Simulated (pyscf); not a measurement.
This saddle point was located with ωB97X-D3(BJ)/def2-SVP in PySCF.

```
O
C 1 1.2412
F 2 1.3325 1 118.27
F 2 1.3436 1 119.18 3 135.01
H 2 1.3762 1 113.90 3 -110.78
H 5 0.9404 2 98.82 1 -27.00
F 6 1.2192 5 173.18 2 -2.75
Si 7 1.7913 6 115.98 5 5.31
H 8 1.4787 7 118.61 6 84.45
H 8 1.4811 9 120.26 1 79.67
H 8 1.5011 9 103.80 1 -164.79
```

Surface: singlet, charge 0. Lowest wavenumbers (cm⁻¹): 1117i, 67, 86, 240, 284.

Problem. Which two sides does it connect, and which bonds change?

Solution. F–CH(F)–O–SiH₃ + HF ⇌ O=C(F)–F + F–SiH₃ + H₂, a multi-bond step read from left to right: C–H, O–Si, F–H broken and F–Si, H–H formed. At ωB97M-D3(BJ)/def2-TZVP it lies +57.6 kcal/mol from the left side (each side as separated species at their lowest minima found). The same reactants have a lower exit, to HO–CH(F)–F + F–SiH₃ (barrier +21.2 kcal/mol at ωB97M-D3(BJ), against +57.6 kcal/mol here). One saddle was located; it need not be the lowest between these sides.
